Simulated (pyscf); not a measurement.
Single points on ωB97X-D3(BJ)/def2-SVP structures (PySCF, gas phase). MP2 and CC: frozen core, UHF for open shells. ΔMP2 is the change of the MP2 total energy from the triple- to the quadruple-zeta basis.

Question: Cl–Cl + CH₃• → H₃C–Cl + Cl•
Surface: doublet. Broken: Cl–Cl. Formed: C–Cl. Saddle: side-on attack, with a C–Cl–Cl angle of 81° at the transferred Cl. Give ΔE‡ and ΔE from CCSD(T)/def2-TZVPP + ΔMP2(QZVPP), relative to the separated reactants.

Answer: ΔE‡ = 0.82 eV, ΔE = -1.29 eV. Zero-point energy shifts the barrier by +0.10 eV. It is an atom transfer, with an imaginary mode of 1076i cm⁻¹. On the product side the descent ends in what is likely a three-electron adduct, which functionals tend to overbind, 0.28 eV under the separated species and 2.34 eV under the saddle at ωB97X-D3(BJ)/def2-TZVP. This is the saddle that the search found; another between the same sides may lie lower. The barrier holds for this side-on route only: end-on attack along the Cl–Cl axis is almost barrierless, so the reaction itself is fast. The CCSD(T) − MP2 part came from the unnamed code, without density fitting, on the same reference. A UHF reference is spin-contaminated (<S²> up to 0.93), which harms MP2 most. Left out: the spin-orbit lowering of Cl.
